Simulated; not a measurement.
**Relaxing Be2Ru**

Computed with DFT PBE, scalar-relativistic, plane waves, PAW. Cutoff 420 eV, Γ-centred k mesh, Gaussian smearing, no spin polarisation in the final step.

The start puts Be2Ru on the tetragonal zirconia structure type (P4_2/nmc, No. 137), with Ru in place of Zr, Be in place of O, at a guessed volume.

```
CELL_PARAMETERS angstrom
3.44815 0.00000 0.00000
0.00000 3.44815 0.00000
0.00000 0.00000 4.96401
ATOMIC_POSITIONS crystal
Be 0.00000 0.50000 0.20300
Be 0.00000 0.50000 0.70300
Be 0.50000 0.00000 0.29700
Be 0.50000 0.00000 0.79700
Ru 0.00000 0.00000 0.00000
Ru 0.50000 0.50000 0.50000
```

Cell and atoms relax at zero pressure; the relaxation can't lower the symmetry of the start. After a coarse first stage the cell is made exact in the group found at 0.06 Å.

Energies over the elements count from the elements' standard structures at the same level, with no empirical corrections.

Task: Which crystal results?

Result: It ends in I4/mmm (No. 139). Conventional cell: a = 3.891 Å, c = 4.711 Å. Around Be lie 4 Ru at 2.27 Å, 2 Be at 2.36 Å and 4 Be at 2.75 Å; around Ru lie 8 Be at 2.27 Å.

```xyz
3
Lattice="-1.9455 1.9455 2.3553 1.9455 -1.9455 2.3553 1.9455 1.9455 -2.3553" Properties=species:S:1:pos:R:3 pbc="T T T"
Be    0.0000    1.9455    1.1777
Be    1.9455    0.0000    1.1777
Ru    0.0000    0.0000    0.0000
```

Task: What are its volume, energy, density and gap?

Result: The volume per atom is 11.89 Å³. The density is 5.55 g/cm³. The energy over the elements is 0.42 eV/atom and the gap on the 16×16×16 mesh is 0 eV (a metal).

The final run used a 16×16×16 mesh on its 3-atom cell and 0.10 eV smearing. For metals, differences of a few meV/atom aren't resolved. A structure relaxed within its symmetry needn't be a true minimum.

Cost: 3 runs of about 0.62 core-minutes in all, on Intel Xeon 6975P-C (Granite Rapids) (shared hosts).